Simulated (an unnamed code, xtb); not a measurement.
## C4H5ClO: which of two isomers lies lower

We compare X, `C=C(Cl)C(C)=O`, a singlet, with Y, `O=C=CCCCl`, a singlet. Both are isolated molecules in the gas phase, relaxed with B3LYP-D3(BJ)/def2-SVP, each in the lowest conformer that the search found.

Problem. Which of the two would you expect CCSD(T)/def2-SVP + ΔMP2/def2-TZVPP electronic energies to favour?

Solution. Structure X; the calculation gives E(Y) − E(X) = +0.247 eV.

The same difference at several levels:

```
                             level               geometry  E(Y) − E(X) (eV)  departure from the last row (eV)  job, with rough time for the two
                          GFN2-xTB               GFN2-xTB              +0.052                            −0.195                      optimisation
                         HF/STO-3G               GFN2-xTB              +0.119                            −0.128              single point, 0.32 s
                r2SCAN-D4/def2-SVP               GFN2-xTB              +0.225                            −0.022               single point, 3.4 s
             B3LYP-D3(BJ)/def2-SVP  B3LYP-D3(BJ)/def2-SVP              +0.239                            −0.008                optimisation, 30 s
                       HF/def2-SVP  B3LYP-D3(BJ)/def2-SVP              +0.216                            −0.030           part of the CCSD(T) run
                      MP2/def2-SVP  B3LYP-D3(BJ)/def2-SVP              +0.173                            −0.074           part of the CCSD(T) run
                  CCSD(T)/def2-SVP  B3LYP-D3(BJ)/def2-SVP              +0.272                            +0.025                      single point
CCSD(T)/def2-SVP + ΔMP2/def2-TZVPP  B3LYP-D3(BJ)/def2-SVP              +0.247                                                  single point, 37 s
```

As drawn, both hold the same kinds of bond in the same numbers. Structure X has 1 methyl group, Y 0.

None of the levels shown reverses the order. The largest departure from CCSD(T)/def2-SVP + ΔMP2/def2-TZVPP is that of GFN2-xTB, 0.195 eV. The last row adds to CCSD(T) the change of the MP2 difference between the two basis sets, here −0.025 eV.

With thermal terms from frequencies at re-optimised GFN2-xTB minima (ideal gas, soft modes damped towards free rotors, one conformer each, 298.15 K, 1 atm): the zero-point term adds +0.025 eV; ΔH is +0.273 and ΔG +0.252 eV.

The correlated steps freeze 10 core orbitals. Run with the unnamed code, xtb 6.7.1; the last row on 2 threads of Arm Neoverse V2 on a shared host.
